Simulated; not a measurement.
The multiplicity was assumed; other spin states weren't computed.

# CoH12O6 (charge +2) (charge 2, multiplicity 4)

These are the program with PBE0-D3(BJ)/def2-TZVP // PBE-D3(BJ)/def2-SVP values and carry that method's errors.

```yaml
highest_occupied_spin_orbital: -16.17 eV
charge on the central atom (Mulliken): 0.94 e
total_energy: -1840.4069 Ha
cost: around 3 core-minutes (rough)
```

Bonded distances (Å): Co1–O2 2.102, Co1–O5 2.090, Co1–O8 2.102, Co1–O11 2.102, Co1–O14 2.090, Co1–O17 2.101, O2–H3 0.978, O2–H4 0.978, O5–H6 0.978, O5–H7 0.978, O8–H9 0.978, O8–H10 0.978, O11–H12 0.978, O11–H13 0.978, O14–H15 0.978, O14–H16 0.978, O17–H18 0.978, O17–H19 0.978. Angles (°): O2–Co1–O5 91.7, O2–Co1–O8 95.1, O2–Co1–O11 180.0, O2–Co1–O14 88.3, O2–Co1–O17 84.9, O5–Co1–O8 94.5, O5–Co1–O11 88.3, O5–Co1–O14 180.0, O5–Co1–O17 85.5, O8–Co1–O11 84.9, O8–Co1–O14 85.5, O8–Co1–O17 180.0, O11–Co1–O14 91.7, O11–Co1–O17 95.1, O14–Co1–O17 94.5, Co1–O2–H3 125.8, Co1–O2–H4 125.4, H3–O2–H4 106.3, Co1–O5–H6 129.7, Co1–O5–H7 123.5, H6–O5–H7 106.8, Co1–O8–H9 128.7, Co1–O8–H10 122.5, H9–O8–H10 106.5, Co1–O11–H12 125.4, Co1–O11–H13 125.8, H12–O11–H13 106.3, Co1–O14–H15 123.5, Co1–O14–H16 129.8, H15–O14–H16 106.8, Co1–O17–H18 122.5, Co1–O17–H19 128.7, H18–O17–H19 106.5.
Charge +2, spin multiplicity 4.
